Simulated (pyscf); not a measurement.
Addition across a multiple bond or ene-type step: cyclic CH₅FO₃Si₃ (SMILES FC1=[SiH]O[SiH2]O[SiH2]O1) + hydrogen fluoride (HF) → cyclic CH₆F₂O₃Si₃ (SMILES FC1O[SiH2]O[SiH2]O[SiH]1F)

Gas phase, singlet surface, charge 0. Bonds broken: H7–F13. Bonds formed: Si1–F13, H7–C14. Single points on ωB97X-D3(BJ)/def2-SVP structures (PySCF, gas phase).

Transition state (Å):

```xyz
15

Si    -0.5782     0.0531     1.6851
O      1.9157     1.1683     1.2581
Si     2.0052     1.5847    -0.3627
O      1.1391     0.4857    -1.2499
Si    -0.1449    -0.5504    -1.2563
O     -0.5797    -0.8655     0.3364
H     -0.5288     1.9872     1.0041
H     -1.7955    -0.0140     2.5096
H      1.4132     2.9323    -0.5550
H      3.4308     1.4997    -0.7376
H     -1.2944     0.0569    -1.9620
H      0.2645    -1.8412    -1.8514
F     -1.3792     1.7861     0.4565
C      0.7194     1.2394     1.9369
F      0.8861     1.8058     3.1615
```

One imaginary mode, 460i cm⁻¹; descent along it reached the two sides named, in the forms told below.

```
bond     change  reactant side (Å)  saddle  product side
-------  ------  -----------------  ------  ------------
H7–F13   breaks              0.946   1.031           3.1
Si1–F13   forms                3.1   2.270         1.621
H7–C14    forms              2.036   1.728         1.110
```

Electronic energies relative to the separated reactants (eV):

```csv
level,barrier,reaction energy,reverse barrier
ωB97X-D3(BJ)/def2-TZVP,-0.01,-4.35,4.34
PBE/def2-TZVP,0.05,-3.69,3.74
r²SCAN/def2-TZVP,0.04,-4.05,4.09
B3LYP-D3(BJ)/def2-TZVP,0.10,-4.05,4.15
PBE0-D3(BJ)/def2-TZVP,0.03,-4.08,4.11
M06-2X/def2-TZVP,0.01,-4.34,4.35
ωB97M-D3(BJ)/def2-TZVP,0.01,-4.24,4.25
HF/def2-TZVP,0.57,-4.71,5.28
```

With ωB97M-D3(BJ)/def2-TZVP energies and thermal terms (ideal gas, 1 atm, RRHO with modes under 100 cm⁻¹ raised to 100, one conformer, R ln 2 for chiral ones without a mode under 150 cm⁻¹), in eV:

| T (K) | ΔH‡ | ΔG‡ | ΔH | ΔG |
|---|---|---|---|---|
| 298 | -0.01 | 0.46 | -4.10 | -3.62 |
| 600 | -0.03 | 0.95 | -4.12 | -3.13 |
| 900 | -0.03 | 1.43 | -4.11 | -2.64 |
| 1200 | -0.01 | 1.92 | -4.08 | -2.16 |

On the reactant side the descent ends in a complex, 0.30 eV under the separated species and 0.29 eV under the saddle at ωB97X-D3(BJ)/def2-TZVP. At ωB97X-D3(BJ) the saddle lies under the separated reactants, which points to a path from their complex (located at ωB97X-D3(BJ) alone). cyclic CH₅FO₃Si₃ (SMILES FC1=[SiH]O[SiH2]O[SiH2]O1) lies 0.30 eV over its isomer cyclic CH₅FO₃Si₃ (SMILES F[C][SiH]1O[SiH2]O[SiH2]O1) [triplet] (electronic energy, ωB97M-D3(BJ)/def2-TZVP). This is the saddle that the search found; another between the same sides may lie lower. The restricted solution of the cyclic reactant (not of the saddle or the product) is unstable towards spin polarisation, so biradical character is likely there and single-reference numbers are less safe. The product structure keeps one small imaginary mode, 29i cm⁻¹, so it is not a confirmed minimum.
